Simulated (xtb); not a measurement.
xtb input (GFN2-xTB):

```bash
xtb mol.xyz --gfn 2 --sp --chrg -1 --uhf 0
```
mol.xyz:
```
8

C      1.53627673     0.57214827     0.32255110
C      0.05198928     0.83817034     0.12503813
S     -0.85436042    -0.66617625    -0.25128999
H     -1.61383760    -0.85876183     0.86582543
H     -0.11397751     1.50680258    -0.72768466
H      2.07101338     1.53091325     0.40204664
H      1.72829395     0.03199031     1.26074749
H      2.06867853    -0.01403613    -0.46583059
```

End of the output:

```
         :::::::::::::::::::::::::::::::::::::::::::::::::::::
         ::                     SUMMARY                     ::
         :::::::::::::::::::::::::::::::::::::::::::::::::::::
         :: total energy             -10.195107609932 Eh    ::
         :: gradient norm              0.023741163892 Eh/a0 ::
         :: HOMO-LUMO gap              3.584614628587 eV    ::
         ::.................................................::
         :: SCC energy               -10.286117014261 Eh    ::
         :: -> isotropic ES            0.124324611306 Eh    ::
         :: -> anisotropic ES          0.000304912335 Eh    ::
         :: -> anisotropic XC          0.003981517562 Eh    ::
         :: -> dispersion             -0.004508565434 Eh    ::
         :: repulsion energy           0.091009404329 Eh    ::
         :: add. restraining           0.000000000000 Eh    ::
         :: total charge              -1.000000000000 e     ::
         :::::::::::::::::::::::::::::::::::::::::::::::::::::

           -------------------------------------------------
          |                Property Printout                |
           -------------------------------------------------

    * Orbital Energies and Occupations

         #    Occupation            Energy/Eh            Energy/eV
      -------------------------------------------------------------
         1        2.0000           -0.4767447             -12.9729
         2        2.0000           -0.3928320             -10.6895
         3        2.0000           -0.3209941              -8.7347
         4        2.0000           -0.2891490              -7.8681
         5        2.0000           -0.2851597              -7.7596
         6        2.0000           -0.2646655              -7.2019
         7        2.0000           -0.2315985              -6.3021
         8        2.0000           -0.2054854              -5.5915
         9        2.0000           -0.1496184              -4.0713
        10        2.0000           -0.0811153              -2.2073 (HOMO)
        11                          0.0506168               1.3774 (LUMO)
        12                          0.0882268               2.4008
        13                          0.1966962               5.3524
Note: The following floating-point exceptions are signalling: IEEE_UNDERFLOW_FLAG IEEE_DENORMAL
normal termination of xtb
        14                          0.2172089               5.9106
        15                          0.2246440               6.1129
        16                          0.3325285               9.0486
        17                          0.3411942               9.2844
        18                          0.3623091               9.8589
        19                          0.4320923              11.7578
        20                          0.4606254              12.5343
        21                          0.4871286              13.2554
        22                          0.7146410              19.4464
      -------------------------------------------------------------
                  HL-Gap            0.1317322 Eh            3.5846 eV
             Fermi-level           -0.0152493 Eh           -0.4150 eV

     #   Z          covCN         q      C6AA      α(0)
     1   6 C        3.780    -0.032    21.160     6.553
     2   6 C        2.870    -0.175    32.564     9.354
     3  16 S        1.930    -0.589   168.035    21.818
     4   1 H        0.920     0.070     2.083     2.257
     5   1 H        0.924    -0.110     5.944     3.813
     6   1 H        0.923    -0.057     4.261     3.228
     7   1 H        0.923    -0.044     3.948     3.107
     8   1 H        0.920    -0.064     4.440     3.296

 Mol. C6AA /au·bohr⁶  :       1106.168542
 Mol. C8AA /au·bohr⁸  :      32681.733899
 Mol. α(0) /au        :         53.425896

Wiberg/Mayer (AO) data.
largest (>0.10) Wiberg bond orders for each atom

 ---------------------------------------------------------------------------
     #   Z sym  total        # sym  WBO       # sym  WBO       # sym  WBO
 ---------------------------------------------------------------------------
     1   6 C    3.958 --     2 C    1.009     7 H    0.985     6 H    0.983
                             8 H    0.969
     2   6 C    3.184 --     3 S    1.151     1 C    1.009     5 H    0.962
     3  16 S    2.141 --     2 C    1.151     4 H    0.947
     4   1 H    0.995 --     3 S    0.947
     5   1 H    0.988 --     2 C    0.962
     6   1 H    0.997 --     1 C    0.983
     7   1 H    0.998 --     1 C    0.985
     8   1 H    0.996 --     1 C    0.969
 ---------------------------------------------------------------------------

Topologies differ in total number of bonds
Writing topology from bond orders to xtbtopo.mol

molecular dipole:
                 x           y           z       tot (Debye)
 q only:        0.037      -0.164       0.394
   full:        0.575      -0.014       0.269       1.613
molecular quadrupole (traceless):
                xx          xy          yy          xz          yz          zz
 q only:       -1.913      -2.328      -0.610      -1.781      -0.488       2.523
  q+dip:       -0.847      -2.820      -2.115      -2.323      -2.553       2.962
   full:       -0.772      -2.333      -2.071      -2.534      -2.637       2.843

           -------------------------------------------------
          | TOTAL ENERGY              -10.195107609932 Eh   |
          | GRADIENT NORM               0.023741163892 Eh/α |
          | HOMO-LUMO GAP               3.584614628587 eV   |
           -------------------------------------------------

------------------------------------------------------------------------
------------------------------------------------------------------------
 total:
 SCF:
```

It need not be the lowest isomer of its formula. Whether it binds its extra electron was not tested at this geometry.
